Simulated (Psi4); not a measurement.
# CCSD/cc-pVDZ run of C2H6S2 (dimethyl disulfide)

What is the vertical ionisation energy of C2H6S2 (dimethyl disulfide) at CCSD/cc-pVDZ? 

The results are computed with Psi4 1.11.

1 further run of the same task is left out (set aside as unsound or not needed).

## (1) The molecule

C2H6S2 has 10 atoms, charge 0, and is taken as a singlet. As SMILES, `CSSC`. Geometry: relaxed at PBE0-D4/def2-TZVP. This is one conformer, not always the lowest.

Bond lengths: C1–S2 1.805 Å, S2–S3 2.027 Å, S3–C4 1.805 Å, C1–H5 1.090 Å, C1–H6 1.089 Å, C1–H7 1.093 Å, C4–H8 1.093 Å, C4–H9 1.090 Å, C4–H10 1.089 Å. Some angles: C1–S2–S3 103.4°, S2–S3–C4 103.4°, S2–C1–H5 111.3°, S2–C1–H6 110.5°, S2–C1–H7 106.2°, S3–C4–H8 106.2°, S3–C4–H9 111.3°, S3–C4–H10 110.6°, H5–C1–H6 110.3°, H5–C1–H7 109.0°.

## (2) A single-point energy at CCSD/cc-pVDZ

c2h6s2.xyz

```xyz
10
C2H6S2
C     -1.051300     1.501800    -0.317200
S      0.740400     1.356700    -0.153900
S      0.967800    -0.119700     1.216900
C      0.915200    -1.624600     0.221900
H     -1.485400     0.595200    -0.738400
H     -1.506100     1.726500     0.646700
H     -1.228700     2.332500    -1.004300
H      1.095800    -2.452600     0.911400
H     -0.061400    -1.758100    -0.243200
H      1.696600    -1.608900    -0.536800
```

run.py

```python
import psi4

psi4.set_memory('1600 MB')
psi4.set_num_threads(1)
psi4.core.set_output_file('psi4.out', False)

with open('c2h6s2.xyz') as f:
    atoms = ''.join(f.readlines()[2:])
geom = psi4.geometry('0 1\n' + atoms + 'symmetry c1\nno_reorient\nno_com')

options = {'basis': 'cc-pVDZ', 'reference': 'rhf', 'puream': True, 'e_convergence': 1e-09, 'd_convergence': 1e-08, 'scf_type': 'pk', 'num_frozen_docc': 12}
psi4.set_options(options)

result = psi4.energy("ccsd")
print('E =', round(result, 9))
```

The run is started by

```
python run.py
```

psi4.out, cut to the lines that bear on the results:

```text
[...]
  Running in c1 symmetry.
[...]
  Nuclear repulsion =  223.208564869706009
[...]
  Multiplicity = 1
[...]
  Nalpha       = 25
  Nbeta        = 25
[...]
    Number of basis functions: 94
[...]
   @RHF iter   1:  -874.21779864045868   -4.39840e-01   3.35062e-03 ADIIS/DIIS
[...]
   @RHF iter  10:  -874.29229493288301   -1.53477e-11   9.16833e-09 DIIS
[...]
    Orbital Energies [Eh]
    ---------------------
    Doubly Occupied:
       1A    -91.964709     2A    -91.964703     3A    -11.263543
       4A    -11.263541     5A     -8.968189     6A     -8.968006
       7A     -6.650226     8A     -6.649846     9A     -6.647947
      10A     -6.647866    11A     -6.645787    12A     -6.645783
      13A     -1.091262    14A     -1.011125    15A     -0.905493
      16A     -0.783248    17A     -0.610264    18A     -0.598292
      19A     -0.595804    20A     -0.578023    21A     -0.531654
      22A     -0.488885    23A     -0.436784    24A     -0.354569
      25A     -0.346322
[...]
  @RHF Final Energy:  -874.29229493288301
   => Energetics <=
    Nuclear Repulsion Energy =            223.2085648697060094
    One-Electron Energy =               -1649.7779730082233982
    Two-Electron Energy =                 552.2771132056344641
    Total Energy =                       -874.2922949328830100
[...]
 Multipole Moments:
 ------------------------------------------------------------------------------------
     Multipole            Electronic (a.u.)      Nuclear  (a.u.)        Total (a.u.)
 ------------------------------------------------------------------------------------
 L = 1.  Multiply by 2.5417464519 to convert [e a0] to [Debye]
 Dipole X            :        -47.9186158           47.2911522           -0.6274637
 Dipole Y            :        -34.2694495           33.8068224           -0.4626271
 Dipole Z            :        -29.6311623           29.2370867           -0.3940756
 Magnitude           :                                                    0.8735159
[...]
      * MP2 total energy                      = -874.848790711378570
[...]
      * CCSD total energy                     = -874.905233943564326
```

The script printed:

```text
E = -874.905233944
```

It took 22 s on 1 thread of AMD EPYC 9R45 (Zen 5), shared host; peak memory 0.64 GiB.

## (3) The doublet cation at the same level

job.inp

```
memory 1600 MB

molecule system {
  1 2
  C
  S 1 1.804968
  S 2 2.027452 1 103.35867
  C 3 1.804859 2 103.36621 1 86.05108
  H 1 1.089851 2 111.31384 3 -64.95089
  H 1 1.089237 5 110.32211 2 -123.11125
  H 1 1.092538 6 109.38333 5 119.83002
  H 4 1.092525 3 106.21137 2 176.61201
  H 4 1.089903 8 108.94166 3 -120.00022
  H 4 1.089247 9 110.32405 8 120.08877
  symmetry c1
}

set globals {
  reference uhf
  puream true
  e_convergence 1e-09
  d_convergence 1e-08
  scf_type pk
  num_frozen_docc 12
  maxiter 200
}

result = energy('ccsd/cc-pVDZ')
```

The run is started by

```
psi4 job.inp job.out -n 1
```

job.out, cut to the lines that bear on the results:

```text
[...]
  Running in c1 symmetry.
[...]
  Nuclear repulsion =  223.208545354294785
[...]
  Multiplicity = 2
[...]
  Nalpha       = 25
  Nbeta        = 24
[...]
    Number of basis functions: 94
[...]
   @UHF iter   1:  -873.88090302441640   -1.02945e-01   3.83594e-03 ADIIS/DIIS
[...]
   @UHF iter  21:  -873.98465472022917   -4.77485e-12   6.65760e-09 DIIS
[...]
   @S^2 Observed:                7.914411471E-01
[...]
    Orbital Energies [Eh]
    ---------------------
    Alpha Occupied:
       1A    -92.245569     2A    -92.245559     3A    -11.471444
       4A    -11.471436     5A     -9.247542     6A     -9.247353
       7A     -6.935924     8A     -6.935849     9A     -6.925698
      10A     -6.925480    11A     -6.923656    12A     -6.923491
      13A     -1.352297    14A     -1.242706    15A     -1.127703
      16A     -1.032860    17A     -0.825005    18A     -0.817745
      19A     -0.813454    20A     -0.778747    21A     -0.760174
      22A     -0.735777    23A     -0.681725    24A     -0.629427
      25A     -0.615374
    Alpha Virtual:
[...]
  @UHF Final Energy:  -873.98465472022917
   => Energetics <=
    Nuclear Repulsion Energy =            223.2085453542947846
    One-Electron Energy =               -1637.5617543673236014
    Two-Electron Energy =                 540.3685542927996721
    Total Energy =                       -873.9846547202291731
  UHF NO Occupations:
  HONO-2 :   23  A 1.9977523
  HONO-1 :   24  A 1.9830307
[...]
 Multipole Moments:
 ------------------------------------------------------------------------------------
     Multipole            Electronic (a.u.)      Nuclear  (a.u.)        Total (a.u.)
 ------------------------------------------------------------------------------------
 L = 1.  Multiply by 2.5417464519 to convert [e a0] to [Debye]
 Dipole X            :         -3.5649814            4.2369350            0.6719536
 Dipole Y            :          0.8831894           -1.0495484           -0.1663589
 Dipole Z            :          3.7164411           -4.4169881           -0.7005471
 Magnitude           :                                                    0.9848670
[...]
      * MP2 total energy                      = -874.526550510369361
[...]
      * CCSD total energy                     = -874.585267363423554
[...]
```

It took 53 s on 1 thread of AMD EPYC 9R45 (Zen 5), shared host; peak memory 0.72 GiB.

## (4) Outcome

At CCSD/cc-pVDZ, 12 core orbitals frozen:

| quantity | value |
| --- | --- |
| singlet C2H6S2: total energy | -874.90523 Eh |
| singlet C2H6S2: HOMO energy (Hartree–Fock orbitals) | -9.42 eV |
| singlet C2H6S2: LUMO energy (Hartree–Fock orbitals) | 4.08 eV |
| singlet C2H6S2: HOMO–LUMO gap (Hartree–Fock orbitals) | 13.50 eV |
| singlet C2H6S2: correlation energy (12 core orbitals frozen) | -612.9 mEh |
| singlet C2H6S2: T1 diagnostic | 0.010 |
| doublet cation: total energy | -874.58527 Eh |
| doublet cation: HOMO energy (Hartree–Fock orbitals) (highest over α and β) | -14.87 eV |
| doublet cation: LUMO energy (Hartree–Fock orbitals) (lowest over α and β) | -7.30 eV |
| doublet cation: correlation energy (12 core orbitals frozen) | -600.6 mEh |
| doublet cation: ⟨S²⟩ of the reference determinant | 0.791 |
| doublet cation: T1 diagnostic | 0.029 |
| vertical ionisation energy (to the doublet cation) | 8.707 eV |

What this shows: Removing an electron at fixed nuclei costs 8.71 eV (201 kcal/mol).
